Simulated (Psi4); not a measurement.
# PH3S (SMILES [PH3]=S) at HF/aug-cc-pV(T+d)Z (density fitting)

We compute a single-point energy of PH3S. 

The results are computed with Psi4 1.11.

2 further runs of the same task are left out: 2 set aside as unsound or not needed.

### 1 The system as given

PH3S: 5 atoms, total charge 0, spin state singlet. As SMILES, `[PH3]=S`. The P1–H3 distance was set to 2.789 Å, away from the relaxed value. At this shape a bond of the SMILES string is far longer than usual.

Bond lengths: P1–S2 1.914 Å, P1–H4 1.394 Å, P1–H5 1.394 Å. Angles: S2–P1–H4 118.2°, S2–P1–H5 118.2°, H4–P1–H5 99.4°.

### 2 A single-point energy at HF/aug-cc-pV(T+d)Z (density fitting)

The input, h3ps.json:

```json
{
 "schema_name": "qcschema_input",
 "schema_version": 1,
 "molecule": {
  "schema_name": "qcschema_molecule",
  "schema_version": 2,
  "symbols": ["P", "S", "H", "H", "H"],
  "geometry": [2.2350131, -0.89789392, -1.09460307, 4.60429503, -2.66391857, 0.99089868, -2.20500803, 0.87292119, 1.12351777, 1.213824, -2.16397263, -3.16734917, 3.03208068, 1.31115813, -2.2887777],
  "molecular_charge": 0,
  "molecular_multiplicity": 1
 },
 "driver": "energy",
 "model": {
  "method": "hf",
  "basis": "aug-cc-pV(T+d)Z"
 },
 "keywords": {
  "reference": "rhf",
  "scf_type": "df"
 }
}
```

The run is started by

```
$ psi4 --qcschema h3ps.json -n 1 --memory 1600MB
```

stdout:

```text
[...]
  Running in c1 symmetry.
[...]
  Nuclear repulsion =   89.180549806736252
[...]
  Multiplicity = 1
[...]
  Nalpha       = 17
  Nbeta        = 17
[...]
    Number of basis functions: 179
[...]
   @DF-RHF iter   1:  -739.79312860735274   -2.43930e-01   1.68584e-03 ADIIS/DIIS
[...]
   @DF-RHF iter   9:  -739.88820347872718   -1.07766e-07   4.14398e-07 DIIS
[...]
    Orbital Energies [Eh]
    ---------------------
    Doubly Occupied:
       1A    -91.962715     2A    -80.076717     3A     -8.964801
       4A     -7.608771     5A     -6.645808     6A     -6.643968
       7A     -6.643361     8A     -5.504389     9A     -5.503513
      10A     -5.502980    11A     -1.025646    12A     -0.822549
      13A     -0.615708    14A     -0.541521    15A     -0.449213
      16A     -0.389730    17A     -0.316170
[...]
  @DF-RHF Final Energy:  -739.88820347872718
   => Energetics <=
    Nuclear Repulsion Energy =             89.1805498067362521
    One-Electron Energy =               -1199.7025099743627834
    Two-Electron Energy =                 370.6337566888993820
    Total Energy =                       -739.8882034787270641
[...]
 Multipole Moments:
 ------------------------------------------------------------------------------------
     Multipole            Electronic (a.u.)      Nuclear  (a.u.)        Total (a.u.)
 ------------------------------------------------------------------------------------
 L = 1.  Multiply by 2.5417464519 to convert [e a0] to [Debye]
 Dipole X            :          3.5810493           -3.3742841            0.2067652
 Dipole Y            :         -1.9863646            2.1485594            0.1621948
 Dipole Z            :          0.4256407           -1.5011557           -1.0755150
 Magnitude           :                                                    1.1071547
[...]
```

The result, in JSON:

```text
{
 "driver": "energy",
 "model": {
  "method": "hf",
  "basis": "aug-cc-pV(T+d)Z"
 },
 "success": true,
 "return_result": -739.8882034787272,
 "properties": {
  "calcinfo_nbasis": 179,
  "calcinfo_nmo": 179,
  "calcinfo_nalpha": 17,
  "calcinfo_nbeta": 17,
  "calcinfo_natom": 5,
  "nuclear_repulsion_energy": 89.18054980673625,
  "return_energy": -739.8882034787272,
  "scf_one_electron_energy": -1199.7025099743628,
  "scf_two_electron_energy": 370.6337566888994,
  "scf_dipole_moment": [0.20676516034987102, 0.1621948245745748, -1.0755149876255723],
  "scf_total_energy": -739.8882034787272,
  "scf_iterations": 9
 }
}
```

Run time: 5.1 s. Hardware: 1 thread of AMD EPYC 7B13 (Zen 3), shared host; peak memory 0.38 GiB.

### 3 Results

Level: HF/aug-cc-pV(T+d)Z (density fitting).

| quantity | value |
| --- | --- |
| total energy | -739.88820 Eh |
| dipole moment | 2.81 D |
| HOMO energy | -8.60 eV |
| LUMO energy | -1.39 eV |
| HOMO–LUMO gap | 7.22 eV |

In words: One bond is far stretched, which a spin-restricted single reference describes badly; a broken-symmetry solution may lie lower.
